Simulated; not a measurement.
A nudged elastic band was laid between two geometries of C₂H₄OS (8 atoms, charge 0, multiplicity 1).

These are results of RKS B3LYP-D4/def2-SVP, not measurements.

```yaml
movable_images: 7
climbing_image: yes
spring: 5.0 eV/Å²
optimiser: quadratic models (default)
start_path: through a guess of the saddle point
force_threshold: 0.05 eV/Å
iteration_limit: 60
end_points: relaxed
```

First end point:

```xyz
8
Properties=species:S:1:pos:R:3
C -0.503 1.069 -0.174
S 0.489 0.193 1.077
C 0.682 -1.362 0.247
O 0.236 -1.638 -0.835
H 0.053 1.138 -1.118
H -0.699 2.073 0.224
H -1.449 0.539 -0.345
H 1.284 -2.068 0.869
```

Last end point:

```xyz
8
Properties=species:S:1:pos:R:3
C -0.668 0.973 -0.173
S -0.393 -0.318 1.080
C 0.856 -1.262 0.247
O 1.312 -1.015 -0.839
H -1.060 0.529 -1.098
H 0.273 1.495 -0.390
H -1.401 1.674 0.248
H 1.173 -2.133 0.870
```

Problem. Which bonds break or form, and what moves?

Solution. No bond is made or broken. The dihedral H5–C1–S2–C3 goes from -60 to 63°. The two ends are copies of one structure, up to a mirror image or an exchange of like atoms.

Problem. Give the energies along the band, and the barrier.

Solution. It converged. The highest image is number 7 of 0 to 8, 0.0 kcal/mol above the ends, which have the same energy within 2 meV. A structure lower than the first end lies on the path between it and the top, so the climb from that side starts below the end, which may itself be a saddle point or a shallow side well. The top lies less than 8 meV above the higher end, about what the thresholds resolve: that end is a shoulder or a very shallow well. A vibrational analysis at the climbing image gives no mode beyond 40i cm⁻¹: the surface is too flat there to confirm a saddle point.

```json
{"image": "0", "path coordinate (Å)": "0.00", "energy (kcal/mol)": "0.0", "dihedral H5–C1–S2–C3 (°)": "-60"}
{"image": "1", "path coordinate (Å)": "0.38", "energy (kcal/mol)": "0.0", "dihedral H5–C1–S2–C3 (°)": "-45"}
{"image": "2", "path coordinate (Å)": "0.75", "energy (kcal/mol)": "0.0", "dihedral H5–C1–S2–C3 (°)": "-30"}
{"image": "3", "path coordinate (Å)": "1.12", "energy (kcal/mol)": "-0.1", "dihedral H5–C1–S2–C3 (°)": "-14"}
{"image": "4", "path coordinate (Å)": "1.50", "energy (kcal/mol)": "-0.2", "dihedral H5–C1–S2–C3 (°)": "2"}
{"image": "5", "path coordinate (Å)": "1.87", "energy (kcal/mol)": "-0.1", "dihedral H5–C1–S2–C3 (°)": "17"}
{"image": "6", "path coordinate (Å)": "2.25", "energy (kcal/mol)": "0.0", "dihedral H5–C1–S2–C3 (°)": "33"}
{"image": "7", "path coordinate (Å)": "2.62", "energy (kcal/mol)": "0.0", "dihedral H5–C1–S2–C3 (°)": "48"}
{"image": "8", "path coordinate (Å)": "3.00", "energy (kcal/mol)": "0.0", "dihedral H5–C1–S2–C3 (°)": "63"}
```

Problem. What is the geometry of the highest image?

Solution. 
```xyz
8
Properties=species:S:1:pos:R:3:forces:R:3
C -0.654 0.988 -0.159 0.00 0.00 -0.01
S -0.295 -0.251 1.126 -0.02 0.02 0.01
C 0.845 -1.274 0.233 0.00 -0.01 0.01
O 1.205 -1.100 -0.901 0.00 0.01 -0.02
H -0.883 0.482 -1.106 0.00 0.00 0.00
H 0.206 1.656 -0.302 0.00 0.00 0.00
H -1.523 1.564 0.184 0.00 0.00 0.00
H 1.191 -2.123 0.870 0.01 -0.01 0.01
```

Time of the run: 2.1 min on 1 thread of Arm Neoverse V2, on a shared host, peak memory 0.25 GiB.
